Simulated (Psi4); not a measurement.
# C3H9N (propylamine): M06-2X/def2-SVP

Aim: the vertical singlet–triplet gap of C3H9N (propylamine) at M06-2X/def2-SVP, from 2 runs. Input form: a Python script.

The calculation is run with Psi4 1.11.

1 further run of the same task is left out (set aside as unsound or not needed).

## 1. The structure to begin with

The species is C3H9N (13 atoms), meant as a singlet with charge 0. As SMILES, `CCCN`. The coordinates come from a PBE0-D4/def2-TZVP relaxation. This is one conformer, not always the lowest.

Bond lengths: C1–C2 1.519 Å, C2–C3 1.526 Å, C3–N4 1.453 Å, C1–H5 1.092 Å, C1–H6 1.094 Å, C1–H7 1.093 Å, C2–H8 1.097 Å, C2–H9 1.096 Å, C3–H10 1.096 Å, C3–H11 1.095 Å, N4–H12 1.013 Å, N4–H13 1.012 Å. Some angles: C1–C2–C3 113.6°, C2–C3–N4 116.6°, C1–C2–H8 109.8°, C1–C2–H9 109.6°, C3–C2–H8 108.9°, C3–C2–H9 108.5°, C2–C1–H5 111.5°, C2–C1–H6 111.0°, C2–C1–H7 111.6°, C2–C3–H10 109.2°.

## 2. Energy and gradient at M06-2X/def2-SVP

Input file run.py:

```python
import psi4

psi4.set_memory('1600 MB')
psi4.set_num_threads(1)
psi4.set_output_file('run.log', False)

mol = psi4.geometry("""
0 1
C     -1.377900     0.221800     0.509700
C     -0.298300    -0.788700     0.163000
C      1.099100    -0.182300     0.067600
N      1.304000     0.822500    -0.961500
H     -2.359000    -0.251500     0.588100
H     -1.167200     0.709300     1.466500
H     -1.456900     1.003200    -0.251000
H     -0.539700    -1.277600    -0.788900
H     -0.282600    -1.582700     0.918600
H      1.361700     0.270300     1.030600
H      1.826800    -0.983100    -0.098000
H      1.066200     0.451400    -1.873800
H      0.709100     1.626300    -0.805800
symmetry c1
""")

psi4.set_options({
    'basis': 'def2-SVP',
    'puream': True,
    'e_convergence': 1e-09,
    'd_convergence': 1e-08,
    'scf_type': 'pk',
    'dft_radial_points': 99,
    'dft_spherical_points': 590,
})

e_tot, wfn = psi4.gradient("m06-2x", return_wfn=True)
psi4.oeprop(wfn, "WIBERG_LOWDIN_INDICES", "QUADRUPOLE", "MULLIKEN_CHARGES")
print('gradient / Eh bohr^-1')
print(e_tot.np.round(6))
print(f'energy = {wfn.energy():.10f} Eh')
for k, v in sorted(psi4.core.scalar_variables().items()):
    print(f'{k:45s} {v:18.10f}')
```

Launch:

```
$ python run.py
```

run.log:

```text
[...]
  Running in c1 symmetry.
[...]
  Nuclear repulsion =  133.634733854734606
[...]
  Multiplicity = 1
[...]
  Nalpha       = 17
  Nbeta        = 17
[...]
    Number of basis functions: 101
[...]
   @RKS iter   1:  -173.96510319356287   -1.67115e-01   7.31527e-03 ADIIS/DIIS
[...]
   @RKS iter  12:  -174.25445109790820   -2.44427e-12   1.62961e-09 DIIS
[...]
    Orbital Energies [Eh]
    ---------------------
    Doubly Occupied:
       1A    -14.726984     2A    -10.564022     3A    -10.541752
       4A    -10.541416     5A     -0.970956     6A     -0.851939
       7A     -0.746711     8A     -0.656124     9A     -0.564456
      10A     -0.522643    11A     -0.504406    12A     -0.478797
      13A     -0.442685    14A     -0.416989    15A     -0.396488
      16A     -0.388839    17A     -0.293396
[...]
  @RKS Final Energy:  -174.25445109790820
   => Energetics <=
    Nuclear Repulsion Energy =            133.6347338547346055
    One-Electron Energy =                -498.1074622921998980
    Two-Electron Energy =                 202.9861850950994722
    DFT Exchange-Correlation Energy =     -12.7679077555423390
    Empirical Dispersion Energy =           0.0000000000000000
    VV10 Nonlocal Energy =                  0.0000000000000000
    Total Energy =                       -174.2544510979082020
[...]
  -Total Gradient:
     Atom            X                  Y                   Z
    ------   -----------------  -----------------  -----------------
       1       -0.000434492804     0.001092941392     0.000203514841
       2       -0.000742555021    -0.001461725096    -0.000800726563
       3        0.000355807477    -0.002289138802     0.003459145180
       4       -0.003358511812     0.001304188196    -0.002991846048
       5        0.004113695603     0.001900744944    -0.000334149606
       6       -0.001093150838    -0.002024714161    -0.003899015160
       7       -0.000351841086    -0.003291540690     0.003552163591
       8        0.000920534037     0.002023541996     0.003944386063
       9        0.000129346964     0.002999501534    -0.002703674053
      10       -0.001019156442    -0.001438612983    -0.004378562989
      11       -0.002970852912     0.003508473400     0.000220865095
      12        0.001517066033     0.001604591501     0.004248084372
[...]
 Multipole Moments:
 ------------------------------------------------------------------------------------
     Multipole            Electronic (a.u.)      Nuclear  (a.u.)        Total (a.u.)
 ------------------------------------------------------------------------------------
 L = 1.  Multiply by 2.5417464519 to convert [e a0] to [Debye]
 Dipole X            :          1.7883495           -2.2900075           -0.5016580
 Dipole Y            :          0.2612500           -0.3905031           -0.1292531
 Dipole Z            :         -0.8470704            0.8046040           -0.0424665
 Magnitude           :                                                    0.5197793
 L = 2.  Multiply by 1.3450342976 to convert [e a0^2] to [Debye ang]
 Quadrupole XX       :       -189.9281653          166.7235750          -23.2045903
 Quadrupole XY       :        -20.6614338           19.1548385           -1.5065953
[...]
  Mulliken Charges: (a.u.)
   Center  Symbol    Alpha    Beta     Spin     Total
       1     C     3.04276  3.04276  0.00000 -0.08552
       2     C     3.04983  3.04983  0.00000 -0.09965
       3     C     2.98642  2.98642  0.00000  0.02717
       4     N     3.64009  3.64009  0.00000 -0.28018
       5     H     0.47764  0.47764  0.00000  0.04473
       6     H     0.48147  0.48147  0.00000  0.03707
       7     H     0.48828  0.48828  0.00000  0.02344
       8     H     0.48708  0.48708  0.00000  0.02584
       9     H     0.48436  0.48436  0.00000  0.03128
      10     H     0.48506  0.48506  0.00000  0.02988
      11     H     0.48291  0.48291  0.00000  0.03418
[...]
```

On the terminal:

```text
gradient / Eh bohr^-1
[[-0.000434  0.001093  0.000204]
 [-0.000743 -0.001462 -0.000801]
 [ 0.000356 -0.002289  0.003459]
 [-0.003359  0.001304 -0.002992]
 [ 0.004114  0.001901 -0.000334]
 [-0.001093 -0.002025 -0.003899]
 [-0.000352 -0.003292  0.003552]
 [ 0.000921  0.002024  0.003944]
 [ 0.000129  0.003    -0.002704]
 [-0.001019 -0.001439 -0.004379]
 [-0.002971  0.003508  0.000221]
 [ 0.001517  0.001605  0.004248]
 [ 0.002944 -0.003923 -0.000519]]
energy = -174.2544510979 Eh
CURRENT ENERGY                                   -174.2544510979
CURRENT REFERENCE ENERGY                         -174.2544510979
DD SOLVATION ENERGY                                 0.0000000000
DFT FUNCTIONAL TOTAL ENERGY                      -174.2544510979
DFT TOTAL ENERGY                                 -174.2544510979
DFT VV10 ENERGY                                     0.0000000000
DFT XC ENERGY                                     -12.7679077555
GRID ELECTRONS ALPHA                               16.9999976139
GRID ELECTRONS BETA                                16.9999976139
GRID ELECTRONS TOTAL                               33.9999952277
NUCLEAR REPULSION ENERGY                          133.6347338547
ONE-ELECTRON ENERGY                              -498.1074622922
PCM POLARIZATION ENERGY                             0.0000000000
PE ENERGY                                           0.0000000000
SCF ITERATION ENERGY                             -174.2544510979
SCF ITERATIONS                                     12.0000000000
SCF TOTAL ENERGY                                 -174.2544510979
TWO-ELECTRON ENERGY                               202.9861850951
XC GRID RADIAL POINTS                              99.0000000000
XC GRID SPHERICAL POINTS                          590.0000000000
XC GRID TOTAL POINTS                           708826.0000000000
```

It took 88 s on 1 thread of Intel Xeon Platinum 8375C at 2.90GHz (Ice Lake), shared host; peak memory 0.81 GiB.

## 3. The triplet: the energy at UM06-2X/def2-SVP

Input file c3h9n.xyz:

```xyz
13
C3H9N
C     -1.377900     0.221800     0.509700
C     -0.298300    -0.788700     0.163000
C      1.099100    -0.182300     0.067600
N      1.304000     0.822500    -0.961500
H     -2.359000    -0.251500     0.588100
H     -1.167200     0.709300     1.466500
H     -1.456900     1.003200    -0.251000
H     -0.539700    -1.277600    -0.788900
H     -0.282600    -1.582700     0.918600
H      1.361700     0.270300     1.030600
H      1.826800    -0.983100    -0.098000
H      1.066200     0.451400    -1.873800
H      0.709100     1.626300    -0.805800
```

Input file c3h9n.py:

```python
import psi4

psi4.set_memory('1600 MB')
psi4.set_num_threads(1)
psi4.set_output_file('run.log', False)

with open('c3h9n.xyz') as f:
    atoms = ''.join(f.readlines()[2:])
mol = psi4.geometry('0 3\n' + atoms + 'symmetry c1\nno_reorient\nno_com')

psi4.set_options({
    'basis': 'def2-SVP',
    'reference': 'uks',
    'puream': True,
    'e_convergence': 1e-09,
    'd_convergence': 1e-08,
    'scf_type': 'pk',
    'dft_radial_points': 99,
    'dft_spherical_points': 590,
    'maxiter': 200,
})

e = psi4.energy('m06-2x', molecule=mol)
print(f'm06-2x energy: {e:.10f} Eh')
```

Launch:

```
$ python c3h9n.py
```

run.log:

```text
[...]
  Running in c1 symmetry.
[...]
  Nuclear repulsion =  133.634733854734606
[...]
  Multiplicity = 3
[...]
  Nalpha       = 18
  Nbeta        = 16
[...]
    Number of basis functions: 101
[...]
   @UKS iter   1:  -173.75756567058139    4.04229e-02   6.25672e-03 ADIIS/DIIS
[...]
   @UKS iter  16:  -174.00963052001748   -2.18847e-12   3.05680e-09 DIIS
[...]
   @S^2 Observed:                2.004329854E+00
[...]
    Orbital Energies [Eh]
    ---------------------
    Alpha Occupied:
       1A    -14.872842     2A    -10.617585     3A    -10.578843
       4A    -10.543829     5A     -1.087383     6A     -0.889796
       7A     -0.788086     8A     -0.695957     9A     -0.649262
      10A     -0.578780    11A     -0.571966    12A     -0.523311
      13A     -0.486756    14A     -0.468197    15A     -0.422884
      16A     -0.413574    17A     -0.409157    18A     -0.059297
    Alpha Virtual:
      19A      0.091537    20A      0.099979    21A      0.134943
      22A      0.153944    23A      0.164491    24A      0.172509
      25A      0.188829    26A      0.203935    27A      0.225336
[...]
  @UKS Final Energy:  -174.00963052001748
   => Energetics <=
    Nuclear Repulsion Energy =            133.6347338547346055
    One-Electron Energy =                -496.3014335911145736
    Two-Electron Energy =                 201.3635048048296881
    DFT Exchange-Correlation Energy =     -12.7064355884671727
    Empirical Dispersion Energy =           0.0000000000000000
    VV10 Nonlocal Energy =                  0.0000000000000000
    Total Energy =                       -174.0096305200174811
[...]
 Multipole Moments:
 ------------------------------------------------------------------------------------
     Multipole            Electronic (a.u.)      Nuclear  (a.u.)        Total (a.u.)
 ------------------------------------------------------------------------------------
 L = 1.  Multiply by 2.5417464519 to convert [e a0] to [Debye]
 Dipole X            :         -8.7662361            9.1156609            0.3494248
 Dipole Y            :         -2.9321743            2.3203947           -0.6117796
 Dipole Z            :          4.7804775           -3.9729602            0.8075173
 Magnitude           :                                                    1.0716604
[...]
```

On the terminal:

```text
m06-2x energy: -174.0096305200 Eh
```

Run time: 2.4 min. Hardware: 1 thread of Intel Xeon Platinum 8375C at 2.90GHz (Ice Lake), shared host; peak memory 0.81 GiB.

## 4. Summary of results

Level: M06-2X/def2-SVP.

| quantity | value |
| --- | --- |
| singlet: total energy | -174.25445 Eh |
| singlet: dipole moment | 1.32 D |
| singlet: HOMO energy | -7.98 eV |
| singlet: LUMO energy | 2.44 eV |
| singlet: HOMO–LUMO gap | 10.42 eV |
| singlet: largest force on an atom | 0.254 eV/Å |
| triplet: total energy | -174.00963 Eh |
| triplet: dipole moment | 2.72 D |
| triplet: HOMO energy (highest over α and β) | -1.61 eV |
| triplet: ⟨S²⟩ | 2.004 |
| vertical energy of the triplet above the singlet | 6.662 eV |

At this shape the triplet lies 6.66 eV (643 kJ/mol) above the singlet. The largest force (singlet) is 0.25 eV/Å: the shape isn't a stationary point for this species at this level. Mulliken charges (singlet) run from -0.28 on N4 to +0.11 on H13; they depend strongly on the basis.
